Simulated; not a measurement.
Input file for the program: R-BHLYP/def2-TZVPPD on CH2O (SMILES C=O). Files ending in .json are basis or fitting sets from the Basis Set Exchange.

Input:
```yaml
crystal:
  periodic: [false, false, false]
  atoms:
    - {symbol: C, position_ang: [0.53482594, 0.35369837, 3.15491942]}
    - {symbol: O, position_ang: [0.71112801, -0.66706572, 2.54884473]}
    - {symbol: H, position_ang: [0.13985662, 1.26208066, 2.66342887]}
    - {symbol: H, position_ang: [0.75919196, 0.43559775, 4.23557870]}
basis:
  gaussian:
    orbitals: def2-TZVPPD.json
hamiltonian:
  xc: {name: BHLYP}
scf: {lower_state_search: off}
```

The log:

```
WARN dft: RAYON_NUM_THREADS=1 ignored (pool sized by the plan → 1); use --threads N
Functional definition: BHLYP
these checks for a lower state are left out or cut short: stability, starts, cluster_reference, orbital_swaps, neighbouring_geometries, increment
integrals: 0.02 GiB planned
554 factors; their error is unknown
mean field: 0.26 GiB planned
mean field evaluation 1: about -3112.8862 eV, gradient 3.8e1 eV
mean field evaluation 2: about -3110.5094 eV, gradient 5.4e1 eV
mean field evaluation 4: about -3115.3549 eV, gradient 1.5e0 eV
mean field evaluation 8: about -3115.3767 eV, gradient 5.2e-2 eV
mean field -3115.37666577 eV, -114.4879807891 hartree, gradient 4.0e-6 eV, S^2 0.000000; 0 other end points of the search recorded, 0 dependent functions left out
reference -3115.37680236 eV, -114.4879858083 hartree; 8, 8 occupied and 103, 103 virtual orbitals, 554 factors
Total energy: -3115.37680236 eV, -114.4879858083 hartree
Checks for a lower state left out: stability, starts, cluster_reference, orbital_swaps, neighbouring_geometries, increment
```

The run converged.

Cost: very roughly 0.8 core-seconds.
